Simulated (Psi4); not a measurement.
**C3H4O (methylketene): M06-2X/cc-pVDZ**

Aim: the vertical singlet–triplet gap of C3H4O (methylketene) at M06-2X/cc-pVDZ, from 2 runs. 

The calculation is run with Psi4 1.11.

2 further runs of the same task are left out: 2 set aside as unsound or not needed.

### 1 The molecule

The species is C3H4O (8 atoms), meant as a singlet with charge 0. SMILES: `CC=C=O`. The coordinates come from a PBE0-D4/def2-TZVP relaxation.

Bond lengths: C1–C2 1.502 Å, C2–C3 1.308 Å, C3–O4 1.160 Å, C1–H5 1.093 Å, C1–H6 1.093 Å, C1–H7 1.090 Å, C2–H8 1.084 Å. Angles: C1–C2–C3 123.5°, C2–C3–O4 179.9°, C1–C2–H8 121.0°, C3–C2–H8 115.6°, C2–C1–H5 111.1°, C2–C1–H6 111.1°, C2–C1–H7 111.3°, H5–C1–H6 107.9°, H5–C1–H7 107.7°, H6–C1–H7 107.7°.

### 2 Energy and gradient at M06-2X/cc-pVDZ

c3h4o.in reads:

```
memory 2200 mb

molecule molecule1 {
  0 1
  C     -0.527260     0.797080    -0.183660
  C     -0.086970    -0.563690     0.274760
  C      1.122630    -1.027770     0.097370
  O      2.196540    -1.437400    -0.061070
  H     -1.351730     0.723880    -0.897750
  H     -0.866500     1.405090     0.659100
  H      0.287360     1.332930    -0.671970
  H     -0.774070    -1.230150     0.783200
  units angstrom
  symmetry c1
}

set basis cc-pVDZ
set reference rks
set puream true
set e_convergence 1e-09
set d_convergence 1e-08
set scf_type pk
set dft_radial_points 99
set dft_spherical_points 590

E, wfn = gradient('m06-2x', return_wfn=True)
oeprop(wfn, 'WIBERG_LOWDIN_INDICES', 'LOWDIN_CHARGES', 'QUADRUPOLE')
```

On the command line:

```bash
$ psi4 -n 1 c3h4o.in c3h4o.out
```

c3h4o.out:

```text
[...]
  Running in c1 symmetry.
[...]
  Nuclear repulsion =  102.657274662979447
[...]
  Multiplicity = 1
[...]
  Nalpha       = 15
  Nbeta        = 15
[...]
    Number of basis functions: 76
[...]
   @RKS iter   1:  -191.66731700411438   -4.22176e-01   7.78323e-03 DIIS/ADIIS
[...]
   @RKS iter  12:  -191.84334462966186   -2.92744e-12   2.79125e-09 DIIS
[...]
    Orbital Energies [Eh]
    ---------------------
    Doubly Occupied:
       1A    -19.696486     2A    -10.665853     3A    -10.561186
       4A    -10.553926     5A     -1.235332     6A     -0.896605
       7A     -0.771982     8A     -0.612119     9A     -0.568556
      10A     -0.530559    11A     -0.525218    12A     -0.479096
      13A     -0.461894    14A     -0.440216    15A     -0.278524
[...]
  @RKS Final Energy:  -191.84334462966186
   => Energetics <=
    Nuclear Repulsion Energy =            102.6572746629794466
    One-Electron Energy =                -461.9979016924407915
    Two-Electron Energy =                 180.1508909694294118
    DFT Exchange-Correlation Energy =     -12.6536085696299114
    Empirical Dispersion Energy =           0.0000000000000000
    VV10 Nonlocal Energy =                  0.0000000000000000
    Total Energy =                       -191.8433446296618570
[...]
  -Total Gradient:
     Atom            X                  Y                   Z
    ------   -----------------  -----------------  -----------------
       1        0.000034925161     0.000051566357    -0.000035366503
       2        0.008167121829    -0.003404908492    -0.001076426874
       3       -0.003048499535     0.001027093765     0.000503821777
       4       -0.008998950529     0.003443739673     0.001321238623
       5        0.003418706833     0.000459384974     0.002931719842
       6        0.001378210619    -0.002391693615    -0.003583960250
       7       -0.003780312515    -0.002219643059     0.002154642913
       8        0.002802499721     0.003059076861    -0.002217868755
[...]
 Multipole Moments:
 ------------------------------------------------------------------------------------
     Multipole            Electronic (a.u.)      Nuclear  (a.u.)        Total (a.u.)
 ------------------------------------------------------------------------------------
 L = 1.  Multiply by 2.5417464519 to convert [e a0] to [Debye]
 Dipole X            :          4.5205140           -5.1059281           -0.5854141
 Dipole Y            :         -3.8214670            4.1141787            0.2927117
 Dipole Z            :          0.2530504           -0.1972446            0.0558058
 Magnitude           :                                                    0.6568897
 L = 2.  Multiply by 1.3450342976 to convert [e a0^2] to [Debye ang]
 Quadrupole XX       :       -163.6340976          145.2531988          -18.3808988
 Quadrupole XY       :         97.5545659          -96.7180241            0.8365418
[...]
```

Run time: 28 s. Hardware: 1 thread of Intel Xeon 6975P-C (Granite Rapids), shared host; peak memory 1.4 GiB.

### 3 The triplet: a single-point energy at UM06-2X/cc-pVDZ

run.py reads:

```python
import psi4

psi4.set_memory(2200000000)
psi4.set_num_threads(1)
psi4.core.set_output_file('c3h4o.out', False)

mol = psi4.geometry("""
0 3
C     -0.527260     0.797080    -0.183660
C     -0.086970    -0.563690     0.274760
C      1.122630    -1.027770     0.097370
O      2.196540    -1.437400    -0.061070
H     -1.351730     0.723880    -0.897750
H     -0.866500     1.405090     0.659100
H      0.287360     1.332930    -0.671970
H     -0.774070    -1.230150     0.783200
symmetry c1
""")

options = {'reference': 'uks', 'puream': True, 'e_convergence': 1e-09, 'd_convergence': 1e-08, 'scf_type': 'pk', 'dft_radial_points': 99, 'dft_spherical_points': 590, 'maxiter': 100}
psi4.set_options(options)

energy_value, wavefunction = psi4.energy("m06-2x/cc-pVDZ", return_wfn=True)
psi4.oeprop(wavefunction, "MAYER_INDICES", "QUADRUPOLE", "LOWDIN_CHARGES", title="M06-2X")
print(f'm06-2x/cc-pVDZ energy: {energy_value:.10f} Eh')
```

On the command line:

```bash
$ python run.py
```

c3h4o.out:

```text
[...]
  Running in c1 symmetry.
[...]
  Nuclear repulsion =  102.657274662979447
[...]
  Multiplicity = 3
[...]
  Nalpha       = 16
  Nbeta        = 14
[...]
    Number of basis functions: 76
[...]
   @UKS iter   1:  -191.57065903022362   -3.25518e-01   6.79543e-03 ADIIS/DIIS
[...]
   @UKS iter  15:  -191.71668979493282   -1.42109e-12   6.86845e-09 DIIS
[...]
   @S^2 Observed:                2.010161786E+00
[...]
    Orbital Energies [Eh]
    ---------------------
    Alpha Occupied:
       1A    -19.668001     2A    -10.620245     3A    -10.590066
       4A    -10.563596     5A     -1.214419     6A     -0.929268
       7A     -0.792217     8A     -0.622314     9A     -0.572468
      10A     -0.541104    11A     -0.533893    12A     -0.492565
      13A     -0.483865    14A     -0.458017    15A     -0.323748
      16A     -0.151054
    Alpha Virtual:
      17A      0.112312    18A      0.114272    19A      0.139343
      20A      0.156212    21A      0.168480    22A      0.251520
      23A      0.289266    24A      0.346290    25A      0.454633
[...]
  @UKS Final Energy:  -191.71668979493282
   => Energetics <=
    Nuclear Repulsion Energy =            102.6572746629794466
    One-Electron Energy =                -462.0089092627750915
    Two-Electron Energy =                 180.2945399659221266
    DFT Exchange-Correlation Energy =     -12.6595951610592863
    Empirical Dispersion Energy =           0.0000000000000000
    VV10 Nonlocal Energy =                  0.0000000000000000
    Total Energy =                       -191.7166897949328188
[...]
 Multipole Moments:
 ------------------------------------------------------------------------------------
     Multipole            Electronic (a.u.)      Nuclear  (a.u.)        Total (a.u.)
 ------------------------------------------------------------------------------------
 L = 1.  Multiply by 2.5417464519 to convert [e a0] to [Debye]
 Dipole X            :          4.1043994           -5.1059281           -1.0015287
 Dipole Y            :         -3.5915355            4.1141787            0.5226432
 Dipole Z            :          0.2830457           -0.1972446            0.0858011
 Magnitude           :                                                    1.1329508
 L = 2.  Multiply by 1.3450342976 to convert [e a0^2] to [Debye ang]
 Quadrupole XX       :       -164.1515777          145.2531988          -18.8983789
 Quadrupole XY       :         97.5357471          -96.7180241            0.8177230
[...]
```

Standard output:

```text
m06-2x/cc-pVDZ energy: -191.7166897949 Eh
```

Wall time 43 s (1 thread of Intel Xeon 6975P-C (Granite Rapids), shared host); peak memory 1.4 GiB.

### 4 What came out

At M06-2X/cc-pVDZ:

```
                                        quantity          value
                           singlet: total energy  -191.84334 Eh
                          singlet: dipole moment         1.67 D
                            singlet: HOMO energy       -7.58 eV
                            singlet: LUMO energy        0.54 eV
                          singlet: HOMO–LUMO gap        8.12 eV
               singlet: largest force on an atom     0.500 eV/Å
                           triplet: total energy  -191.71669 Eh
                          triplet: dipole moment         2.88 D
     triplet: HOMO energy (highest over α and β)       -4.11 eV
      triplet: LUMO energy (lowest over α and β)       -2.60 eV
                                   triplet: ⟨S²⟩          2.010
vertical energy of the triplet above the singlet       3.446 eV
```

At this shape the triplet lies 3.45 eV (333 kJ/mol) above the singlet. The largest force (singlet) is 0.50 eV/Å: the shape isn't a stationary point for this species at this level.
